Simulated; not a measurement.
One geometry of C₃H₃F₃ (`F[C@H]1[C@H](F)[C@H]1F`), several functionals.

```yaml
crystal:
  periodic: [false, false, false]
  atoms:
    - {symbol: F, position_ang: [1.938561, -0.277213, 0.082513]}
    - {symbol: C, position_ang: [0.760494, 0.185692, -0.391150]}
    - {symbol: C, position_ang: [-0.472999, -0.669821, -0.278466]}
    - {symbol: F, position_ang: [-0.387651, -1.890607, 0.295016]}
    - {symbol: C, position_ang: [-0.297697, 0.517516, 0.599766]}
    - {symbol: F, position_ang: [-1.074985, 1.615050, 0.423892]}
    - {symbol: H, position_ang: [0.860744, 0.790746, -1.286440]}
    - {symbol: H, position_ang: [-1.180705, -0.625139, -1.099956]}
    - {symbol: H, position_ang: [-0.057164, 0.307377, 1.637625]}
basis:
  gaussian: {orbitals: def2-TZVPP}
hamiltonian: {xc: hse06, dispersion: d4}
output: {orbitals: {seedname: orbitals}}
```

```sh
$ dft run in.yaml --threads 4 --pin off --events-out ev --progress --plain --max-ram 10444MiB
```

Shortened log:

```
Functional definition: HSE06
1185 factors; their error is unknown
98 factors; integrals over basis functions are off by at most 2.3e-7 eV
mean field evaluation 1: about -11298.0455 eV, gradient 4.2e1 eV
mean field evaluation 2: about -11298.1822 eV, gradient 4.0e1 eV
mean field evaluation 4: about -11301.5050 eV, gradient 2.7e0 eV
mean field evaluation 8: about -11301.5272 eV, gradient 6.1e-2 eV
mean field evaluation 16: about -11301.5272 eV, gradient 2.9e-5 eV
mean field -11301.52719008 eV, -415.3234637851 hartree, gradient 2.9e-5 eV, S^2 0.000000; 0 other end points of the search recorded, 0 dependent functions left out
reference -11301.52721998 eV, -415.3234648839 hartree; 24, 24 occupied and 204, 204 virtual orbitals, 1185 factors
Total energy: -11301.63512238 eV, -415.3274302242 hartree
```

Hardware: 4 threads of an Arm Neoverse V1 on a shared host. Wall time 2.3 s, peak host memory 0.51 GiB.

With the line `hamiltonian: {xc: {name: wB97X-V}}` (abridged; 6 s):

```
Functional definition: wB97X-V
mean field evaluation 16: about -11309.9272 eV, gradient 2.3e-4 eV
mean field -11309.92715711 eV, -415.6321568800 hartree, gradient 3.5e-5 eV, S^2 0.000000
Total energy: -11309.92715565 eV, -415.6321568261 hartree
```

Changing it to `hamiltonian: {xc: {name: revPBE}, dispersion: d4}` (abridged; 1.6 s):

```
Functional definition: revPBE
mean field evaluation 16: about -11309.7996 eV, gradient 1.3e-4 eV
mean field -11309.79960996 eV, -415.6274696087 hartree, gradient 3.5e-5 eV, S^2 0.000000
Total energy: -11310.32393228 eV, -415.6467380983 hartree
```

Changing it to `hamiltonian: {xc: {name: B2PLYP}}` (abridged; 3.9 s):

```
Functional definition: B2PLYP
mean field evaluation 16: about -11295.5732 eV, gradient 2.2e-4 eV
mean field -11295.57324799 eV, -415.1046604490 hartree, gradient 6.9e-6 eV, S^2 0.000000
6 core orbitals not correlated: weight in the atoms' cores, before any rotation towards them, 1.000 or more for the frozen orbitals, at most 0.000 for the correlated occupied ones
second order -39.60648781 eV of doubles, -0.00000000 eV of singles
Total energy: -11306.26713197 eV, -415.4976534369 hartree
```

With the line `hamiltonian: {xc: lda}` (abridged; 0.95 s):

```
Functional definition: SPW92
mean field evaluation 16: about -11232.9472 eV, gradient 4.1e-4 eV
mean field -11232.94718719 eV, -412.8031951643 hartree, gradient 8.3e-5 eV, S^2 0.000000
Total energy: -11232.94721534 eV, -412.8031961986 hartree
```

With the line `hamiltonian: {xc: {name: wB97M-V}}` and forces (abridged; 7.5 s):

```
Functional definition: wB97M-V
mean field evaluation 16: about -11310.2763 eV, gradient 7.6e-5 eV
mean field -11310.27634000 eV, -415.6449891144 hartree, gradient 7.6e-5 eV, S^2 0.000000
Total energy: -11310.27637559 eV, -415.6449904222 hartree
Atom 0 force     0.234800    -0.120387     0.126327 eV/Å
Atom 1 force    -0.133953     0.209654    -0.268578 eV/Å
Atom 2 force    -0.182297     0.176144    -0.264370 eV/Å
Atom 3 force     0.047100    -0.250446     0.143439 eV/Å
Atom 4 force     0.159693    -0.196120     0.260756 eV/Å
Atom 5 force    -0.158673     0.219690    -0.069204 eV/Å
Atom 6 force    -0.017841    -0.052007     0.085606 eV/Å
Atom 7 force     0.065072     0.005433     0.078127 eV/Å
Atom 8 force    -0.013901     0.008039    -0.092103 eV/Å
Dipole moment:    -0.103040     0.122454    -0.198253 e Å
```

HSE06 is the plane-wave form, built on full-range PBE exchange.
